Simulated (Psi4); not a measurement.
# SiH2O (oxosilane): r2SCAN/def2-TZVPP

Aim: the energy change on altering one bond length of SiH2O (oxosilane) at r2SCAN/def2-TZVPP, from 2 runs. 

The results are computed with Psi4 1.11.

2 further runs of the same task are left out: 2 set aside as unsound or not needed.

**1. The system as given**

SiH2O has 4 atoms, charge 0, and is taken as a singlet. As SMILES, `O=[SiH2]`. The coordinates come from a PBE0-D4/def2-TZVP relaxation.

Bond lengths: O1–Si2 1.516 Å, Si2–H3 1.485 Å, Si2–H4 1.486 Å. Angles: O1–Si2–H3 124.0°, O1–Si2–H4 124.0°, H3–Si2–H4 111.9°.

**2. The energy at r2SCAN/def2-TZVPP**

calc.inp reads:

```
memory 2200 mb

molecule {
  O     -0.283200     0.413500     1.469500
  Si    -0.006700     0.009800     0.034900
  H      0.439900    -1.346000    -0.376200
  H     -0.150000     0.922700    -1.128300
  symmetry c1
}

set {
  basis def2-TZVPP
  puream true
  e_convergence 1e-09
  d_convergence 1e-08
  scf_type pk
  dft_radial_points 99
  dft_spherical_points 590
}

energy("r2scan")
```

Launch:

```sh
$ psi4 -n 1 calc.inp calc.out
```

calc.out:

```text
[...]
  Running in c1 symmetry.
[...]
  Nuclear repulsion =   52.484789994440831
[...]
  Multiplicity = 1
[...]
  Nalpha       = 12
  Nbeta        = 12
[...]
    Number of basis functions: 101
[...]
   @RKS iter   1:  -365.57795561075886   -1.73583e-01   8.83954e-03 ADIIS/DIIS
[...]
   @RKS iter  11:  -365.88150442683963   -2.54659e-11   4.89621e-09 DIIS
[...]
    Orbital Energies [Eh]
    ---------------------
    Doubly Occupied:
       1A    -65.859906     2A    -18.922882     3A     -5.239809
       4A     -3.586779     5A     -3.578401     6A     -3.577047
       7A     -0.894016     8A     -0.493976     9A     -0.369900
      10A     -0.323981    11A     -0.298412    12A     -0.260076
[...]
  @RKS Final Energy:  -365.88150442683963
   => Energetics <=
    Nuclear Repulsion Energy =             52.4847899944408312
    One-Electron Energy =                -610.5944905897248418
    Two-Electron Energy =                 222.4232296013901760
    DFT Exchange-Correlation Energy =     -30.1950334329457846
    Empirical Dispersion Energy =           0.0000000000000000
    VV10 Nonlocal Energy =                  0.0000000000000000
    Total Energy =                       -365.8815044268396264
[...]
 Multipole Moments:
 ------------------------------------------------------------------------------------
     Multipole            Electronic (a.u.)      Nuclear  (a.u.)        Total (a.u.)
 ------------------------------------------------------------------------------------
 L = 1.  Multiply by 2.5417464519 to convert [e a0] to [Debye]
 Dipole X            :         -0.1997461            0.4532372            0.2534911
 Dipole Y            :          0.2916941           -0.6618064           -0.3701123
 Dipole Z            :          1.0371461           -2.3521705           -1.3150244
 Magnitude           :                                                    1.3894352
[...]
```

Wall time 17 s (1 thread of Intel Xeon 6975P-C (Granite Rapids), shared host); peak memory 1.1 GiB.

**3. The distorted shape: energy and gradient at r2SCAN/def2-TZVPP**

calc.in reads:

```
memory 2200 MB

molecule system {
  O     -0.168565    -0.316790     2.400022
  Si     0.107935    -0.720490     0.965422
  H      0.554535    -2.076290     0.554322
  H     -0.150000     0.922700    -1.128300
  symmetry c1
}

set puream true
set e_convergence 1e-09
set d_convergence 1e-08
set scf_type pk
set dft_radial_points 99
set dft_spherical_points 590

energy_value, wavefunction = gradient('r2scan/def2-TZVPP', return_wfn=True)
```

Launch:

```sh
$ psi4 -n 1 calc.in calc.out
```

calc.out:

```text
[...]
  Running in c1 symmetry.
[...]
  Nuclear repulsion =   49.739074117471361
[...]
  Multiplicity = 1
[...]
  Nalpha       = 12
  Nbeta        = 12
[...]
    Number of basis functions: 101
[...]
   @RKS iter   1:  -365.38777153289737   -1.30643e-01   9.26975e-03 ADIIS/DIIS
[...]
   @RKS iter  14:  -365.76792239829257   -4.03588e-12   2.68950e-09 DIIS
[...]
    Orbital Energies [Eh]
    ---------------------
    Doubly Occupied:
       1A    -65.901146     2A    -18.955726     3A     -5.276685
       4A     -3.622475     5A     -3.617066     6A     -3.613708
       7A     -0.921963     8A     -0.489049     9A     -0.359696
      10A     -0.321855    11A     -0.316247    12A     -0.253297
[...]
  @RKS Final Energy:  -365.76792239829257
   => Energetics <=
    Nuclear Repulsion Energy =             49.7390741174713611
    One-Electron Energy =                -604.5000481745305478
    Two-Electron Energy =                 219.0195223456788085
    DFT Exchange-Correlation Energy =     -30.0264706869121518
    Empirical Dispersion Energy =           0.0000000000000000
    VV10 Nonlocal Energy =                  0.0000000000000000
    Total Energy =                       -365.7679223982925691
[...]
 Multipole Moments:
 ------------------------------------------------------------------------------------
     Multipole            Electronic (a.u.)      Nuclear  (a.u.)        Total (a.u.)
 ------------------------------------------------------------------------------------
 L = 1.  Multiply by 2.5417464519 to convert [e a0] to [Debye]
 Dipole X            :         -0.0267340            0.3505476            0.3238135
 Dipole Y            :         -0.8174565           -0.0076150           -0.8250715
 Dipole Z            :          2.4602291           -3.1857291           -0.7255000
 Magnitude           :                                                    1.1454032
[...]
  -Total Gradient:
     Atom            X                  Y                   Z
    ------   -----------------  -----------------  -----------------
       1        0.000217423620    -0.000015546291    -0.001953703939
       2        0.005483506903    -0.031270338392     0.034602065615
       3       -0.001067522321     0.002810761745     0.002141272380
       4       -0.004617505831     0.028346679082    -0.034587149690
[...]
```

It took 21 s on 1 thread of Intel Xeon 6975P-C (Granite Rapids), shared host; peak memory 1 GiB.

**4. Summary of results**

At r2SCAN/def2-TZVPP:

| quantity | value |
| --- | --- |
| first shape: total energy | -365.88150 Eh |
| first shape: dipole moment | 3.53 D |
| first shape: HOMO energy | -7.08 eV |
| first shape: LUMO energy | -2.87 eV |
| first shape: HOMO–LUMO gap | 4.21 eV |
| distorted shape: total energy | -365.76792 Eh |
| distorted shape: dipole moment | 2.91 D |
| distorted shape: HOMO energy | -6.89 eV |
| distorted shape: LUMO energy | -4.30 eV |
| distorted shape: HOMO–LUMO gap | 2.59 eV |
| distorted shape: largest force on an atom | 2.415 eV/Å |
| energy change with the Si2–H4 bond stretched from 1.486 to 2.674 Å | 3.091 eV |

**Reading.** One bond (distorted shape) is far stretched, which a spin-restricted single reference describes badly; a broken-symmetry solution may lie lower. With the Si2–H4 bond stretched from 1.486 to 2.674 Å the energy rises by 3.09 eV (71 kcal/mol). The first shape isn't relaxed at this level, so the change isn't measured from a minimum. A restricted reference can't describe the breaking bond well at this length.
